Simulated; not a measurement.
Compare A (`CC=C=C(O)Cl`) with its isomer B (`C=C(Cl)C(C)=O`).

Calculated with an electronic-structure code (gas phase, PBE0-D4/def2-TZVP geometries, no zero-point term in ΔE). CCSD(T)/CBS is the MP2 limit (def2-TZVPP, def2-QZVPP) plus CCSD(T) − MP2 in def2-TZVPP, frozen cores. DFT in def2-TZVPP. B3LYP here is the variant with VWN-RPA as its local correlation; programs differ in this. One conformer a species, not always the lowest.

Question: Which isomer does CCSD(T)/CBS put lower? Give the gap. (An estimate is asked.)

Answer: Computed: B, by 117.9 kJ/mol.

Question: Give E(B) − E(A) in kJ/mol with CCSD/def2-TZVPP, B3LYP-D4, MP2/def2-TZVPP, PBE0-D4, HF/def2-TZVPP, B2PLYP, ωB97M-V. (An estimate is asked.)

Answer: The calculation gave: CCSD/def2-TZVPP -120.0, B3LYP-D4 -111.9, MP2/def2-TZVPP -120.7, PBE0-D4 -109.1, HF/def2-TZVPP -129.0, B2PLYP -114.6, ωB97M-V -115.7. None reverses the order clearly.

Largest T1 diagnostic: 0.013.

The D4 term adds −5.5 kJ/mol with B3LYP and −2.7 kJ/mol with PBE0; it sums over pairs of atoms, weighted by their polarisabilities, and B3LYP, whose exchange is more repulsive, gets the larger term. From PBE to PBE0 (25 % exact exchange), in def2-TZVPP and without D4, E(B) − E(A) moves by −5.3 kJ/mol.

Wall times of runs on species here (11 atoms): PBE0-D4/def2-TZVPP single point (2 runs), 3.1 to 3.5 s each; CCSD(T)/def2-TZVPP single point (2 runs), 3.9 to 4.5 min each. They ran on 4 threads of Arm Neoverse V1 or Arm Neoverse V2. The hosts were shared, so the times are rough. The program was a development build.
